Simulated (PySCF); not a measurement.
Labels have come off several samples. The candidates:

A. `InChI=1S/C3H3NO/c1-2-4-5-3-1/h1-3H`
B. `CNNc1cccc(F)c1`
C. SMILES C(=C(/C(C)(C)C)C#N)/C#N

Spectrum 1. ¹H NMR (400 MHz, computed): δ 8.68 (d, J = 1.8 Hz, 1H), 8.38 (d, J = 2.1 Hz, 1H), 6.55 (t, J = 2.0 Hz, 1H). ¹³C{¹H} NMR (computed): δ 164.8 (CH), 152.8 (CH), 110.7 (CH).

Spectrum 2. ¹H NMR (400 MHz, computed): δ 6.04 (s, 1H), 1.49 (s, 9H). ¹³C{¹H} NMR (computed): δ 154.4 (C), 124.1 (C), 121.1 (C), 115.6 (CH), 42.2 (C), 30.9 (CH3).

Spectrum 3. ¹H NMR (400 MHz, computed): δ 7.45 (m, 1H), 7.41 (m, 1H), 6.61 (m, 1H), 6.28 (m, 1H), 4.20 (br s, 1H), 2.92 (br s, 1H), 2.64 (s, 3H). ¹³C{¹H} NMR (computed): δ 174.0 (C), 155.0 (C), 136.6 (CH), 111.5 (CH), 110.0 (CH), 101.8 (CH), 40.4 (CH3).

How the numbers were obtained: σ from GIAO-PBE0/pcSseg-1, couplings computed with B3LYP/pcJ-1, geometry from GFN2-xTB, in PySCF 2.14 (rapidly exchanging positions averaged, isolated molecule, no relativistic terms, a single conformation).

Shifts are taken against calculated references (same method and geometry level): TMS for ¹H (31.72 ppm), ¹³C (186.93 ppm). Multiplet labels drop J under 1 Hz and among equivalent protons, and merge close values. Unscaled 3J(H,H) run several per cent high. Splittings of carbon signals by F and P are missing where no couplings were computed. Where no couplings were computed, multiplicities follow the n + 1 count of equivalent neighbours, and m marks all less simple cases (inequivalent or close neighbours, rings, F or P nearby). Shifts are as computed. Against solution values, carbons near 30 ppm lie about +3 ppm off and those near 130 ppm about +5 ppm. Of 1211 compounds with measured shifts, 218 miss one by over three times the rms of a fit or turn the order of signals round; such compounds aren't used in these exercises. OH and NH positions are gas-phase values without hydrogen bonding to other molecules.

Q: Which spectrum belongs to which compound?

A: 1–A, 2–C, 3–B.

- Spectrum 1 (A): 3 ¹³C signals; δC 152.8 is an aromatic CH next to a ring nitrogen; δH 8.68 is the hydrogen on an aromatic CH next to the ring oxygen.
- Spectrum 2 (C): 6 ¹³C signals; δC 154.4 is a fully substituted alkene carbon; δC 124.1 is a nitrile carbon.
- Spectrum 3 (B): 7 ¹³C signals; δC 174.0 is an aromatic carbon bearing fluorine; δC 155.0 is an aromatic carbon bearing nitrogen.

Wall times: B3LYP/pcJ-1 indirect spin-spin coupling (8 atoms), 17 s; PBE0/pcSseg-1 NMR shielding (3 runs, 8 to 20 atoms), 5.8 to 71 s each. They ran on one thread (processor not recorded). Each time covers all that its run computed.
